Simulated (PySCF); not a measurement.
Gas-phase reaction: 4 AlH + C4H8 (1-butene) = 4 AlCH3

Computed with PySCF and rigid-rotor harmonic-oscillator thermochemistry at 1 bar. † marks an energy on the PBE0/def2-TZVP geometry and frequencies; other levels use their own. CCSD(T) freezes the core. All species are closed-shell singlets. AlCH3: computed as isolated molecules; such fragments, hydroxides, amides, oligomers or adducts are transient or little studied in the gas. CCSD(T) isn't extrapolated to the basis-set limit.

```json
[
 {"level": "CCSD(T)/def2-SVP†", "ΔH°(298 K), kJ": "?"},
 {"level": "M06-2X/def2-TZVP†", "ΔH°(298 K), kJ": "-303"},
 {"level": "PBE/def2-SVP", "ΔH°(298 K), kJ": "?"},
 {"level": "PBE0/def2-QZVP†", "ΔH°(298 K), kJ": "-300"},
 {"level": "LDA/def2-TZVP†", "ΔH°(298 K), kJ": "-320"}
]
```

What belongs in the gaps?


- CCSD(T)/def2-SVP†, ΔH°(298 K), kJ: -240
- PBE/def2-SVP, ΔH°(298 K), kJ: -278
